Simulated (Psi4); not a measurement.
**HSE06/cc-pVDZ run of C2H5NS (SMILES [H]/N=C(/C)S)**

Aim: the energy change on altering one bond length of C2H5NS at HSE06/cc-pVDZ, from 2 runs. 

The results are computed with Psi4 1.11.

1 further run of the same task is left out (set aside as unsound or not needed).

## Step 1: The system as given

C2H5NS has 9 atoms, charge 0, and is taken as a singlet. SMILES: `[H]/N=C(/C)S`. Geometry: relaxed at PBE0-D4/def2-TZVP. This is one conformer, not always the lowest.

Bond lengths: C1–C2 1.494 Å, C2–N3 1.262 Å, C2–S4 1.781 Å, C1–H5 1.093 Å, C1–H6 1.093 Å, C1–H7 1.089 Å, N3–H8 1.019 Å, S4–H9 1.342 Å. Some angles: C1–C2–N3 121.1°, C1–C2–S4 116.7°, N3–C2–S4 122.2°, C2–C1–H5 110.6°, C2–C1–H6 110.6°, C2–C1–H7 108.9°, C2–N3–H8 112.9°, C2–S4–H9 97.8°, H5–C1–H6 107.8°, H5–C1–H7 109.5°.

## Step 2: Energy and forces at HSE06/cc-pVDZ

Input file input.json:

```json
{
  "schema_name": "qcschema_input",
  "schema_version": 1,
  "molecule": {
    "schema_name": "qcschema_molecule",
    "schema_version": 2,
    "symbols": ["C", "C", "N", "S", "H", "H", "H", "H", "H"],
    "geometry": [1.01988519, 1.55581152, -0.63948332, -0.08277, -0.98775985, -0.10299007, 0.70203326, -2.93361084, -1.23682575, -2.5350676, -1.11701711, 2.19737354, 1.83152256, 2.3721732, 1.07487622, -0.43709365, 2.84914008, -1.32450904, 2.48820239, 1.35814617, -2.06736038, -0.21127138, -4.53874421, -0.69239565, -2.6082, 1.35436671, 2.7586222],
    "molecular_charge": 0,
    "molecular_multiplicity": 1,
    "fix_symmetry": "c1"
  },
  "driver": "gradient",
  "model": {
    "method": "hse06",
    "basis": "cc-pVDZ"
  },
  "keywords": {
    "puream": true,
    "e_convergence": 1e-09,
    "d_convergence": 1e-08,
    "scf_type": "pk",
    "dft_radial_points": 99,
    "dft_spherical_points": 590,
    "scf_properties": ["QUADRUPOLE", "WIBERG_LOWDIN_INDICES", "DIPOLE"]
  }
}
```

Launch:

```bash
$ psi4 --qcschema input.json -n 1 --memory 1600MB
```

stdout:

```text
[...]
  Running in c1 symmetry.
[...]
  Nuclear repulsion =  154.765681991797010
[...]
  Multiplicity = 1
[...]
  Nalpha       = 20
  Nbeta        = 20
[...]
    Number of basis functions: 85
[...]
   @RKS iter   1:  -531.56731294384088   -4.91212e-02   9.25756e-03 ADIIS/DIIS
[...]
   @RKS iter  12:  -531.89056076196005   -6.92353e-11   9.84803e-09 DIIS
[...]
  @RKS Final Energy:  -531.89056076196005
   => Energetics <=
    Nuclear Repulsion Energy =            154.7656819917970097
    One-Electron Energy =               -1037.0111971653343517
    Two-Electron Energy =                 385.0773644913961107
    DFT Exchange-Correlation Energy =     -34.7224100798187933
    Empirical Dispersion Energy =           0.0000000000000000
    VV10 Nonlocal Energy =                  0.0000000000000000
    Total Energy =                       -531.8905607619600460
[...]
 Multipole Moments:
 ------------------------------------------------------------------------------------
     Multipole            Electronic (a.u.)      Nuclear  (a.u.)        Total (a.u.)
 ------------------------------------------------------------------------------------
 L = 1.  Multiply by 2.5417464519 to convert [e a0] to [Debye]
 Dipole X            :         -2.6414729            2.4484268           -0.1930461
 Dipole Y            :         -3.2178188            3.8849040            0.6670852
 Dipole Z            :          1.8624124           -1.5464687            0.3159437
 Magnitude           :                                                    0.7629481
 L = 2.  Multiply by 1.3450342976 to convert [e a0^2] to [Debye ang]
 Quadrupole XX       :       -133.6203701          108.3225436          -25.2978266
 Quadrupole XY       :        -21.3295775           22.1627484            0.8331709
[...]
  -Total Gradient:
     Atom            X                  Y                   Z
    ------   -----------------  -----------------  -----------------
       1        0.001086806311     0.001842978306    -0.000614605296
       2       -0.000575756622    -0.002567461690     0.000012888176
       3       -0.007784188615     0.002048786823     0.007791105811
       4        0.005680925125     0.006085285292    -0.004162705316
       5       -0.002325187255    -0.002307190854    -0.004546832082
       6        0.003804272730    -0.003582456258     0.001934887425
       7       -0.004010296079     0.000885310496     0.003971879683
       8        0.003474906853     0.004081648508    -0.002478248406
       9        0.000648620101    -0.006479125103    -0.001906916450
[...]
```

It took 56 s on 1 thread of Intel Xeon 6975P-C (Granite Rapids), shared host; peak memory 1 GiB.

## Step 3: The distorted shape at the same level

Input file calc.py:

```python
import psi4

psi4.set_memory('1600 MB')
psi4.set_num_threads(1)
psi4.core.set_output_file('psi4.out', False)

geom = psi4.geometry("""
0 1
C      2.24604154     1.62044015    -1.78967269
C      1.14338635    -0.92313121    -1.25317944
N      1.92818961    -2.86898220    -2.38701511
S     -2.53506760    -1.11701711     2.19737354
H      3.05767891     2.43680184    -0.07531314
H      0.78906270     2.91376871    -2.47469841
H      3.71435874     1.42277480    -3.21754974
H      1.01488497    -4.47411557    -1.84258502
H     -2.60820000     1.35436671     2.75862220
units bohr
symmetry c1
no_reorient
no_com
""")

psi4.set_options({
    'basis': 'cc-pVDZ',
    'puream': True,
    'e_convergence': 1e-09,
    'd_convergence': 1e-08,
    'scf_type': 'pk',
    'dft_radial_points': 99,
    'dft_spherical_points': 590,
})

result, w = psi4.gradient('HSE06', return_wfn=True)
psi4.oeprop(w, 'MAYER_INDICES', 'WIBERG_LOWDIN_INDICES', 'MULLIKEN_CHARGES')
print('gradient / Eh bohr^-1')
print(result.np.round(6))
print(f'energy = {w.energy():.10f} Eh')
for k, v in sorted(psi4.core.scalar_variables().items()):
    print(f'{k:45s} {v:18.10f}')
```

Launch:

```bash
$ python calc.py
```

psi4.out (excerpt; [...] marks lines left out):

```text
[...]
  Running in c1 symmetry.
[...]
  Nuclear repulsion =  132.842180188624212
[...]
  Multiplicity = 1
[...]
  Nalpha       = 20
  Nbeta        = 20
[...]
    Number of basis functions: 85
[...]
   @RKS iter   1:  -531.57055089805101   -5.28592e-01   8.18343e-03 ADIIS/DIIS
[...]
   @RKS iter  13:  -531.81440662123600   -7.04858e-12   4.74987e-09 DIIS
[...]
  @RKS Final Energy:  -531.81440662123600
   => Energetics <=
    Nuclear Repulsion Energy =            132.8421801886242122
    One-Electron Energy =                -993.2627590697416053
    Two-Electron Energy =                 363.1844968618985945
    DFT Exchange-Correlation Energy =     -34.5783246020171759
    Empirical Dispersion Energy =           0.0000000000000000
    VV10 Nonlocal Energy =                  0.0000000000000000
    Total Energy =                       -531.8144066212360030
[...]
 Multipole Moments:
 ------------------------------------------------------------------------------------
     Multipole            Electronic (a.u.)      Nuclear  (a.u.)        Total (a.u.)
 ------------------------------------------------------------------------------------
 L = 1.  Multiply by 2.5417464519 to convert [e a0] to [Debye]
 Dipole X            :          1.4835414           -0.7594017            0.7241398
 Dipole Y            :         30.6809464          -30.1176990            0.5632474
 Dipole Z            :          4.0849463           -4.6597660           -0.5748197
 Magnitude           :                                                    1.0826097
[...]
  -Total Gradient:
     Atom            X                  Y                   Z
    ------   -----------------  -----------------  -----------------
       1        0.015314132150    -0.004322748261    -0.015340906287
       2       -0.010560656380     0.024548379443     0.014912904003
       3        0.030807396191    -0.028170350287    -0.034853677572
       4       -0.033044120103     0.008117743066     0.032961262455
       5       -0.000571077858    -0.001768320143    -0.004679282278
       6        0.004171664073    -0.002747524491     0.000335731277
       7       -0.003908844621     0.004199252980     0.004528291788
       8        0.000109934542     0.009253123499     0.001748334055
       9       -0.002320886404    -0.009101623552     0.000391450248
[...]
  Mulliken Charges: (a.u.)
   Center  Symbol    Alpha    Beta     Spin     Total
[...]
```

The script printed:

```text
gradient / Eh bohr^-1
[[ 0.015314 -0.004323 -0.015341]
 [-0.010561  0.024548  0.014913]
 [ 0.030807 -0.02817  -0.034854]
 [-0.033044  0.008118  0.032961]
 [-0.000571 -0.001768 -0.004679]
 [ 0.004172 -0.002748  0.000336]
 [-0.003909  0.004199  0.004528]
 [ 0.00011   0.009253  0.001748]
 [-0.002321 -0.009102  0.000391]]
energy = -531.8144066212 Eh
CURRENT ENERGY                                   -531.8144066212
CURRENT REFERENCE ENERGY                         -531.8144066212
DD SOLVATION ENERGY                                 0.0000000000
DFT FUNCTIONAL TOTAL ENERGY                      -531.8144066212
DFT TOTAL ENERGY                                 -531.8144066212
DFT VV10 ENERGY                                     0.0000000000
DFT XC ENERGY                                     -34.5783246020
GRID ELECTRONS ALPHA                               19.9999996102
GRID ELECTRONS BETA                                19.9999996102
GRID ELECTRONS TOTAL                               39.9999992204
NUCLEAR REPULSION ENERGY                          132.8421801886
ONE-ELECTRON ENERGY                              -993.2627590697
PCM POLARIZATION ENERGY                             0.0000000000
PE ENERGY                                           0.0000000000
SCF ITERATION ENERGY                             -531.8144066212
SCF ITERATIONS                                     13.0000000000
SCF TOTAL ENERGY                                 -531.8144066212
TWO-ELECTRON ENERGY                               363.1844968619
XC GRID RADIAL POINTS                              99.0000000000
XC GRID SPHERICAL POINTS                          590.0000000000
XC GRID TOTAL POINTS                           495310.0000000000
```

Wall time 57 s (1 thread of Intel Xeon 6975P-C (Granite Rapids), shared host); peak memory 1 GiB.

## Step 4: Summary of results

At HSE06/cc-pVDZ:

| quantity | value |
| --- | --- |
| first shape: total energy | -531.89056 Eh |
| first shape: dipole moment | 1.94 D |
| first shape: HOMO energy | -6.77 eV |
| first shape: LUMO energy | -0.14 eV |
| first shape: HOMO–LUMO gap | 6.64 eV |
| first shape: largest force on an atom | 0.576 eV/Å |
| distorted shape: total energy | -531.81441 Eh |
| distorted shape: dipole moment | 2.75 D |
| distorted shape: HOMO energy | -6.00 eV |
| distorted shape: LUMO energy | -3.12 eV |
| distorted shape: HOMO–LUMO gap | 2.88 eV |
| distorted shape: largest force on an atom | 2.796 eV/Å |
| energy change with the C2–S4 bond stretched from 1.781 to 2.671 Å | 2.072 eV |

What this shows: One bond (distorted shape) is far stretched, which a spin-restricted single reference describes badly; a broken-symmetry solution may lie lower. With the C2–S4 bond stretched from 1.781 to 2.671 Å the energy rises by 2.07 eV (200 kJ/mol). The first shape isn't relaxed at this level, so the change isn't measured from a minimum. A restricted reference can't describe the breaking bond well at this length. The largest force (first shape) is 0.58 eV/Å: the shape isn't a stationary point for this species at this level. Mulliken charges (distorted shape) run from -0.31 on S4 to +0.15 on H8; they depend strongly on the basis.
